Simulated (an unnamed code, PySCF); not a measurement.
Molecule: CH3N, charge 0, multiplicity 1. 
Coordinates optimised at B3LYP-D3(BJ)/def2-TZVP (unnamed code):
```xyz
5

C     -0.5561     0.1803     0.0310
N      0.6007    -0.3213    -0.0448
H     -1.4210    -0.4825    -0.0049
H     -0.7700     1.2493     0.1322
H      1.3223     0.4006     0.0002
```
Charge 0, spin multiplicity 1.

Wanted: atomisation energy (electronic, to ground-state atoms), in kJ/mol. Cores are frozen in the correlated levels unless marked. Open shells are spin-unrestricted. No spin-orbit coupling. Non-relativistic. The coupled-cluster limit lacks core correlation, which all-electron functionals hold. CBS(X,Y): correlation extrapolated as X^-3; Hartree-Fock from the larger set. The bracket is a focal-point correction in the basis named.

```tsv
level	program	atomisation energy (kJ/mol)	minus last row
revPBE-D3(BJ)/def2-TZVPD	unnamed code + dftd3	1843.1	11.6
revPBE/def2-TZVPD	unnamed code	1830.2	-1.3
M06-L/def2-TZVPD	PySCF	1818.4	-13.1
PBE0/STO-3G	unnamed code	1979.0	147.5
CCSD/6-31G	unnamed code	1506.0	-325.5
CCSD/def2-QZVPP	unnamed code	1778.3	-53.2
CCSD(T)/cc-pVDZ	unnamed code	1673.2	-158.3
CCSDT/cc-pVDZ	unnamed code	1673.3	-158.2
RI-MP2/CBS(cc-pVTZ,cc-pVQZ)+[CCSD(T)-MP2]/cc-pVQZ	unnamed code	1833.0	1.5
CCSD(T)/CBS(def2-TZVPPD,def2-QZVPPD)	unnamed code	1831.5	0.0
```
